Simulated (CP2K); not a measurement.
# CF+ (SMILES [C+]F): PBE0/TZV2P-MOLOPT-PBE0-GTH (core potential)

Aim: the vertical singlet–triplet gap of CF+ at PBE0/TZV2P-MOLOPT-PBE0-GTH (core potential), from 2 runs. 

Program for the calculation: CP2K 2026.2.

5 further runs of the same task are left out: 2 that didn't finish, 3 set aside as unsound or not needed.

## (1) The structure to begin with

The species is CF+ (2 atoms), meant as a singlet with charge +1. SMILES: `[C+]F`. The shape is that of a PBE0-D4/def2-TZVP optimisation.

Bond lengths: C1–F2 1.153 Å.

## (2) The energy at PBE0/TZV2P-MOLOPT-PBE0-GTH (core potential)

File qs.inp:

```
&FORCE_EVAL
    METHOD QUICKSTEP
    &DFT
        BASIS_SET_FILE_NAME BASIS_MOLOPT_UZH
        BASIS_SET_FILE_NAME BASIS_ADMM_UZH
        POTENTIAL_FILE_NAME POTENTIAL_UZH
        CHARGE 1
        MULTIPLICITY 1
        &QS
            METHOD GPW
            EPS_DEFAULT 1.0E-10
        &END
        &MGRID
            CUTOFF 400
            REL_CUTOFF 50
            NGRIDS 4
        &END
        &POISSON
            PERIODIC NONE
            POISSON_SOLVER MULTIPOLE
        &END
        &SCF
            SCF_GUESS ATOMIC
            EPS_SCF 1.0E-06
            MAX_SCF 50
            &OT ON
                MINIMIZER DIIS
                PRECONDITIONER FULL_SINGLE_INVERSE
            &END
            &OUTER_SCF
                EPS_SCF 1.0E-06
                MAX_SCF 8
            &END
        &END
        &XC
            &XC_FUNCTIONAL
                &PBE
                    SCALE_X 0.75
                    SCALE_C 1.0
                &END
            &END
            # exact exchange
            &HF
                FRACTION 0.25
                &SCREENING
                    EPS_SCHWARZ 1.0E-09
                    SCREEN_ON_INITIAL_P F
                &END
                &INTERACTION_POTENTIAL
                    POTENTIAL_TYPE COULOMB
                &END
                &MEMORY
                    MAX_MEMORY 1050
                &END
            &END
        &END
        &AUXILIARY_DENSITY_MATRIX_METHOD
            ADMM_TYPE ADMMS
            EXCH_CORRECTION_FUNC PBEX
        &END
        &PRINT
            &MOMENTS
                PERIODIC F
                REFERENCE COM
                MAX_MOMENT 1
            &END
            &MO_CUBES
                NLUMO 3
                NHOMO -1
                WRITE_CUBE F
            &END
            &HIRSHFELD OFF
            &END
        &END
    &END
    &SUBSYS
        &CELL
            ABC [angstrom] 8 7.3 7.5
            PERIODIC NONE
        &END
        &COORD
            UNIT bohr
            C      0.9302555    -0.3039247     0.4784220
            F     -0.9302555     0.3039247    -0.4784220
        &END
        &TOPOLOGY
            &CENTER_COORDINATES
            &END
        &END
        &KIND C
            BASIS_SET ORB TZV2P-MOLOPT-PBE0-GTH-q4
            BASIS_SET AUX_FIT admm-tzp-q4
            POTENTIAL GTH-PBE0-q4
        &END
        &KIND F
            BASIS_SET ORB TZV2P-MOLOPT-PBE0-GTH-q7
            BASIS_SET AUX_FIT admm-tzp-q7
            POTENTIAL GTH-PBE0-q7
        &END
    &END
&END
&GLOBAL
    PROJECT qs
    RUN_TYPE ENERGY
    PRINT_LEVEL MEDIUM
&END
```

Run with:

```bash
OMP_NUM_THREADS=1 cp2k.psmp -i qs.inp > qs.out 2>&1
```

The log of the run:

```text
CP2K| version string:                                       CP2K version 2026.2
[...]
 GLOBAL| Method name                                                        CP2K
[...]
 GLOBAL| Run type                                                         ENERGY
[...]
 DFT| Spin restricted Kohn-Sham (RKS) calculation                            RKS
 DFT| Multiplicity                                                             1
[...]
 DFT| Charge                                                                   1
[...]
 FUNCTIONAL| PBE:
 QS| Method:                                                                 GPW
[...]
 QS| Density cutoff [a.u.]:                                                200.0
[...]
 QS| Relative density cutoff [a.u.]:                                        25.0
[...]
                             - Atoms:                                          2
[...]
                             - Spherical basis functions:                     58
[...]
 Number of electrons:                                                         10
[...]
     1 OT DIIS     0.80E-01    4.3     0.37257541       -27.8536672773 -2.79E+01
[...]
    24 OT DIIS     0.80E-01    2.8     0.00000094       -29.3625649093 -5.26E-11
  *** SCF run converged in    24 steps ***
[...]
  Overlap energy of the core charge distribution:               0.00000066667365
  Self energy of the core charge distribution:                -78.86390114004548
  Core Hamiltonian energy:                                     21.35623419725783
  Hartree energy:                                              33.98440503610725
  Exchange-correlation energy:                                 -4.48413033267859
  Hartree-Fock Exchange energy:                                -1.35517333662844
  Total energy:                                               -29.36256490931379
[...]
                     Mulliken Population Analysis
 #  Atom  Element  Kind  Atomic population                           Net charge
       1     C        1          3.308323                              0.691677
       2     F        2          6.691677                              0.308323
 # Total charge                             10.000000                  1.000000
[...]
  Dipole moment [Debye]
    X=  0.8427593E+00 Y= -0.2734617E+00 Z=  0.4315233E+00  Total=      0.9855135
[...]
 HOMO - LUMO gap [eV] :    9.531051
 ENERGY| Total FORCE_EVAL ( QS ) energy [hartree]            -29.362564909313786
[...]
```

Wall time 92 s (1 thread of Intel Xeon at 2.70GHz, shared host); peak memory 0.55 GiB.

## (3) The triplet at the same level

File gas.inp:

```
&FORCE_EVAL
   METHOD QUICKSTEP
   &DFT
      BASIS_SET_FILE_NAME BASIS_MOLOPT_UZH
      BASIS_SET_FILE_NAME BASIS_ADMM_UZH
      POTENTIAL_FILE_NAME POTENTIAL_UZH
      CHARGE 1
      MULTIPLICITY 3
      LSD T
      &QS
         METHOD GPW
         EPS_DEFAULT 1.0E-10
      &END QS
      &MGRID
         CUTOFF 400
         REL_CUTOFF 50
         NGRIDS 4
      &END MGRID
      &POISSON
         PERIODIC NONE
         POISSON_SOLVER MULTIPOLE
      &END POISSON
      &SCF
         SCF_GUESS ATOMIC
         EPS_SCF 1.0E-06
         MAX_SCF 60
         ADDED_MOS 3
         &DIAGONALIZATION
            ALGORITHM STANDARD
         &END DIAGONALIZATION
         &MIXING
            METHOD DIRECT_P_MIXING
            ALPHA 0.4
         &END MIXING
      &END SCF
      &XC
         &XC_FUNCTIONAL
            &PBE
               SCALE_X 0.75
               SCALE_C 1.0
            &END PBE
         &END XC_FUNCTIONAL
         ! exact exchange
         &HF
            FRACTION 0.25
            &SCREENING
               EPS_SCHWARZ 1.0E-09
            &END SCREENING
            &MEMORY
               MAX_MEMORY 1050
            &END MEMORY
         &END HF
      &END XC
      &AUXILIARY_DENSITY_MATRIX_METHOD
         ADMM_TYPE ADMMS
         EXCH_CORRECTION_FUNC PBEX
      &END AUXILIARY_DENSITY_MATRIX_METHOD
      ! extra output
      &PRINT
         &MOMENTS
            PERIODIC F
            REFERENCE COM
            MAX_MOMENT 1
         &END MOMENTS
         &MO ON
            ENERGIES T
            OCCUPATION_NUMBERS T
            NDIGITS 6
            &EACH
               QS_SCF 0
            &END EACH
            ADD_LAST NUMERIC
         &END MO
         &HIRSHFELD OFF
         &END HIRSHFELD
      &END PRINT
   &END DFT
   &SUBSYS
      &CELL
         ABC 8 7.3 7.5
         PERIODIC NONE
      &END CELL
      &COORD
         C      0.492270    -0.160830     0.253170
         F     -0.492270     0.160830    -0.253170
      &END COORD
      &TOPOLOGY
         &CENTER_COORDINATES
         &END CENTER_COORDINATES
      &END TOPOLOGY
      &KIND C
         BASIS_SET ORB TZV2P-MOLOPT-PBE0-GTH-q4
         BASIS_SET AUX_FIT admm-tzp-q4
         POTENTIAL GTH-PBE0-q4
      &END KIND
      &KIND F
         BASIS_SET ORB TZV2P-MOLOPT-PBE0-GTH-q7
         BASIS_SET AUX_FIT admm-tzp-q7
         POTENTIAL GTH-PBE0-q7
      &END KIND
   &END SUBSYS
&END FORCE_EVAL

&GLOBAL
   PROJECT gas
   RUN_TYPE ENERGY
   PRINT_LEVEL MEDIUM
&END GLOBAL
```

Run with:

```bash
OMP_NUM_THREADS=1 cp2k.psmp -i gas.inp -o gas.out
```

The log of the run:

```text
CP2K| version string:                                       CP2K version 2026.2
[...]
 GLOBAL| Method name                                                        CP2K
[...]
 GLOBAL| Run type                                                         ENERGY
[...]
 DFT| Spin unrestricted (spin-polarized) Kohn-Sham calculation               UKS
 DFT| Multiplicity                                                             3
[...]
 DFT| Charge                                                                   1
[...]
 FUNCTIONAL| PBE:
 QS| Method:                                                                 GPW
[...]
 QS| Density cutoff [a.u.]:                                                200.0
[...]
 QS| Relative density cutoff [a.u.]:                                        25.0
[...]
                             - Atoms:                                          2
[...]
                             - Spherical basis functions:                     58
[...]
 Number of electrons:                                                          6
[...]
     1 P_Mix/Diag. 0.40E+00   10.4     0.56234153       -27.2949705484 -2.73E+01
[...]
    49 DIIS/Diag.  0.26E-07    5.7     0.00000009       -29.2063005027 -9.06E-13
  *** SCF run converged in    49 steps ***
[...]
  Overlap energy of the core charge distribution:               0.00000066667446
  Self energy of the core charge distribution:                -78.86390114004548
  Core Hamiltonian energy:                                     21.85391719509251
  Hartree energy:                                              33.77009187500270
  Exchange-correlation energy:                                 -4.57073050564443
  Hartree-Fock Exchange energy:                                -1.39567859376904
  Total energy:                                               -29.20630050268929
[...]
  Ideal and single determinant S**2 :                    2.000000       2.009787
[...]
                     Mulliken Population Analysis
 #  Atom  Element  Kind  Atomic population (alpha,beta) Net charge  Spin moment
       1     C        1         2.614358     0.662150     0.723492     1.952208
       2     F        2         3.385642     3.337850     0.276508     0.047792
 # Total charge and spin        6.000000     4.000000     1.000000     2.000000
[...]
  Dipole moment [Debye]
    X=  0.2095293E+01 Y= -0.6846130E+00 Z=  0.1077956E+01  Total=      2.4537592
 ENERGY| Total FORCE_EVAL ( QS ) energy [hartree]            -29.206300502689288
[...]
```

It took 7.4 min on 1 thread of Intel Xeon at 2.70GHz, shared host; peak memory 0.69 GiB.

## (4) What came out

Level: PBE0/TZV2P-MOLOPT-PBE0-GTH (core potential).

| quantity | value |
| --- | --- |
| singlet: total energy | -29.36256 Eh |
| singlet: HOMO energy | -21.95 eV |
| singlet: LUMO energy | -12.42 eV |
| singlet: HOMO–LUMO gap | 9.53 eV |
| triplet: total energy | -29.20630 Eh |
| triplet: HOMO energy (highest over α and β) | -17.11 eV |
| triplet: LUMO energy (lowest over α and β) | -15.56 eV |
| triplet: ⟨S²⟩ | 2.010 |
| vertical energy of the triplet above the singlet | 4.252 eV |

What this shows: At this shape the triplet lies 4.25 eV (410 kJ/mol) above the singlet.
